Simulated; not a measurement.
The gradient vanishes at this geometry of O2S (point group C2v).

```xyz
3

O     -1.3254     0.2522    -0.0258
S     -0.0101    -0.4452     0.0171
O      1.3355     0.1930     0.0087
```
Charge 0, spin multiplicity 3.

### Question
A frequency calculation with r2SCANh/def2-TZVP, unrestricted follows. What does it show?

### Answer
Minimum. Vibrational wavenumbers (cm⁻¹): 380, 978, 1052. At this level the state lies 262.2 kJ/mol above the end found at multiplicity 1. At this point <S²> = 2.02.
